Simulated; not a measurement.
Lattice constant a (Å) of solids drawn from the class of intermetallic compounds, at two levels: PBE (PAW), and B3LYP (VWN-RPA form) (PAW).

```tsv
solid	PBE	B3LYP (VWN-RPA form)	shift (%)
antifluorite Mg2Ge	6.422	6.411	-0.17
antifluorite Mg2Sn	6.816	6.806	-0.15
CsCl-type PdIn	3.306	3.333	+0.82
fluorite PtAl2	5.946	5.958	+0.20
L1₂ (Cu3Au-type) Al3Sc	4.106	4.117	+0.27
L1₂ (Cu3Au-type) Ni3Fe	3.544	3.596	+1.47
fluorite AuAl2	6.061	6.075	+0.23
L1₂ (Cu3Au-type) Ni3Al	3.567	3.579	+0.34
```

The shifts run from -0.17 % to +1.47 %, with a median of +0.25 %.

Of 8 rows, B3LYP (VWN-RPA form) is the larger in 6 and the smaller in 2.

The program's runs of these crystals have no spin polarisation, but for L1₂ (Cu3Au-type) Ni3Fe, L1₂ (Cu3Au-type) Ni3Al. Meta-GGAs and exact exchange favour moments, which can bear on L1₂ (Cu3Au-type) Ni3Fe, L1₂ (Cu3Au-type) Ni3Al.

Density-functional runs with spin start from parallel moments for L1₂ (Cu3Au-type) Ni3Fe, parallel moments for L1₂ (Cu3Au-type) Ni3Al.

Spin–orbit coupling is left out, also for the solids with elements from indium on (antifluorite Mg2Sn, CsCl-type PdIn, fluorite PtAl2, fluorite AuAl2); its size isn't shown.

Exact exchange on metals is sensitive to the k mesh, and the two levels don't share one: L1₂ Ni3Fe was run on 16×16×16 points with PBE, but on 8×8×8 with B3LYP. Small shifts of the metals may thus come partly from the mesh.

Caveats: the gap of the solid is closed in this run (PBE: antifluorite Mg2Sn). The program's density-functional and Hartree–Fock values are scalar-relativistic unless marked +SOC, with PAW data made under PBE.
